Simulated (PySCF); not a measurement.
CH₂F₂, triplet, at the geometry of the source list (a higher spin typed on purpose: for a closed-shell molecule this is an excited state). Base run: SVWN5/def2-SV(P) run with PySCF.

Geometry (Å):
```xyz
5

F     -1.0663    -0.7444    -0.0675
C     -0.0023     0.0746     0.0082
F      1.1094    -0.6761    -0.0888
H     -0.0083     0.5728     0.9871
H     -0.0325     0.7731    -0.8390
```
Charge 0, spin multiplicity 3.
Orbitals are unrestricted.
All else is at PySCF's defaults.
Base energy -236.82507 Eh.

Each row names what was changed in the base input (with any setting that the change needs).

```csv
change,ΔE vs base (µEh),SCF cycles,<S^2>,outcome
base,0.0,10,2.001,converged
init_guess = 1e,0.0,14,2.001,converged
DIIS = EDIIS,-,50,-,not converged
diis = off; damp = 0.3 (with mf.diis_start_cycle = 200; with mf.max_cycle = 150),-,150,-,not converged
diis = off (with mf.max_cycle = 100),-,100,-,not converged
diis_space = 4,0.0,14,2.001,converged
level_shift = 0.1 (with mf.max_cycle = 100),0.0,14,2.001,converged
level_shift = 0.5 (with mf.max_cycle = 100),-,100,-,not converged
conv_tol = 1e-7,0.0,9,2.001,converged
conv_tol = 1e-6,0.0,8,2.001,converged
conv_tol_grad = 1e-7,0.0,13,2.001,converged
conv_tol = 1e-4,385,6,2.001,converged
solver = newton; init_guess = 1e,0.0,-,2.001,converged
```

Open shells are given as the SCF converged; they aren't shown to be the lowest states, and a large step between rows can be another state.
